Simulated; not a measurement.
Two isomers of C5H6O: A = `C#CCC(C)=O`, B = `Cc1ccco1`.

Program: an electronic-structure code. Geometries: PBE0-D4/def2-TZVP. ΔE: electronic, gas phase. CCSD(T)/CBS adds triple-zeta CCSD(T) − MP2 to the extrapolated MP2 energy (def2 sets, frozen cores). DFT in def2-TZVPP. B3LYP here is the variant with VWN-RPA as its local correlation; programs differ in this. Each species was taken in one conformer, which may not be the lowest.

(1) Which isomer does CCSD(T)/CBS put lower? Give the gap. (Best estimate.)

(2) Give E(B) − E(A) in kcal/mol with B3LYP, CCSD/def2-TZVPP, MP2/def2-TZVPP, HF/def2-TZVPP, CCSD(T)/def2-TZVPP, PBE-D4, ωB97M-V. (Best estimate.)

(3) Does the order hold for the free energy at 298.15 K (harmonic terms from PBE0-D4)? (An estimate is asked.)

Largest T1 diagnostic: 0.014.

Answers

(1) Computed: B, by 30.3 kcal/mol.

(2) The calculation gave: B3LYP -30.1, CCSD/def2-TZVPP -28.7, MP2/def2-TZVPP -32.5, HF/def2-TZVPP -23.4, CCSD(T)/def2-TZVPP -30.0, PBE-D4 -35.4, ωB97M-V -31.8. None reverses the order clearly.

(3) The program gave: Yes: G(B) − G(A) = -25.8 kcal/mol, for one conformer each. Modes under 60 cm⁻¹, often nearly free rotors, make the harmonic entropy too high.

From PBE to PBE0 (25 % exact exchange), in def2-TZVPP and without D4, E(B) − E(A) moves by −1.6 kcal/mol. Leaving LDA and LC-ωPBE aside and taking each functional with its dispersion term where it has one, the values, not all of them listed here, spread over 8.2 kcal/mol, from HSE06-D4 to BLYP-D4. LDA lies −10.0 kcal/mol from PBE without D4.

Wall times of runs on species here (12 atoms): BLYP-D4/def2-TZVPP single point (2 runs), 1.1 to 2.8 s each on 2 to 4 threads; PBE0-D4/def2-TZVP vibrational analysis (2 runs), 82 to 97 s each on 2 to 4 threads, plus one NVIDIA H100 GPU for one of the runs. They ran on AMD EPYC 7R13 or Intel Xeon 6975P-C. The hosts and some GPUs were shared with other jobs. The program was a development build.
